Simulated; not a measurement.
Species: CH2F3Si, net charge 0, doublet state. It need not be the lowest isomer of its formula. SMILES: [CH2][Si](F)(F)F
Structure (B3LYP-D3(BJ)/def2-TZVP minimum search):
```xyz
7

Si    -0.0021     0.0000     0.0001
F      0.4454     1.4115    -0.5583
F      0.4528    -1.1084    -1.0337
F      0.8260    -0.2464     1.3276
C     -1.7938    -0.0585     0.2733
H     -2.3620     0.8159     0.5648
H     -2.3629    -0.9744     0.1741
```
Charge 0, spin multiplicity 2.


Quantity: enthalpy of formation at 298 K (from the atomisation energy, B3LYP-D3(BJ)/def2-TZVP harmonic zero-point and thermal terms from the program, and the atoms' enthalpies of formation in the G2/97 table, which holds older values for B and Si; no spin-orbit terms, and no core term in the frozen-core levels), in eV. Correlated levels leave the core frozen unless marked. UHF or UKS for open shells. No spin-orbit coupling. Non-relativistic. The coupled-cluster limit lacks core correlation, which all-electron functionals hold. CBS(X,Y): correlation extrapolated as X^-3; Hartree-Fock from the larger set (for Q and 5 zeta extrapolated as (X+1)exp(-9√X)).

```json
[
 {"level": "HF/6-31G", "program": "unnamed code", "enthalpy of formation at 298 K (eV)": "1.34", "minus last row": "12.54"},
 {"level": "HF/cc-pV(Q+d)Z", "program": "unnamed code", "enthalpy of formation at 298 K (eV)": "-3.87", "minus last row": "7.33"},
 {"level": "PBE-D4/def2-TZVPD", "program": "unnamed code + dftd4", "enthalpy of formation at 298 K (eV)": "-11.30", "minus last row": "-0.10"},
 {"level": "BLYP-D4/def2-TZVPD", "program": "unnamed code + dftd4", "enthalpy of formation at 298 K (eV)": "-10.74", "minus last row": "0.46"},
 {"level": "BLYP/def2-TZVPD", "program": "unnamed code", "enthalpy of formation at 298 K (eV)": "-10.45", "minus last row": "0.75"},
 {"level": "PBE0/6-31G*", "program": "unnamed code", "enthalpy of formation at 298 K (eV)": "-10.29", "minus last row": "0.91"},
 {"level": "PBE0/def2-QZVPP", "program": "unnamed code", "enthalpy of formation at 298 K (eV)": "-10.68", "minus last row": "0.52"},
 {"level": "CAM-B3LYP-D4/def2-TZVPD", "program": "unnamed code + dftd4", "enthalpy of formation at 298 K (eV)": "-11.08", "minus last row": "0.12"},
 {"level": "RPA@PBE/cc-pV(Q+d)Z", "program": "unnamed code", "enthalpy of formation at 298 K (eV)": "-8.78", "minus last row": "2.42"},
 {"level": "MP2/STO-3G", "program": "unnamed code", "enthalpy of formation at 298 K (eV)": "-3.40", "minus last row": "7.80"},
 {"level": "MP2/6-31G*", "program": "unnamed code", "enthalpy of formation at 298 K (eV)": "-9.67", "minus last row": "1.53"},
 {"level": "MP2/cc-pV(D+d)Z", "program": "unnamed code", "enthalpy of formation at 298 K (eV)": "-8.77", "minus last row": "2.43"},
 {"level": "MP2/CBS(cc-pV(T+d)Z,cc-pV(Q+d)Z)", "program": "unnamed code", "enthalpy of formation at 298 K (eV)": "-12.26", "minus last row": "-1.06"},
 {"level": "CCSD(T)/6-31G", "program": "unnamed code", "enthalpy of formation at 298 K (eV)": "-3.71", "minus last row": "7.49"},
 {"level": "CCSD(T)/CBS(cc-pV(Q+d)Z,cc-pV(5+d)Z)", "program": "unnamed code", "enthalpy of formation at 298 K (eV)": "-11.20", "minus last row": "0.00"}
]
```
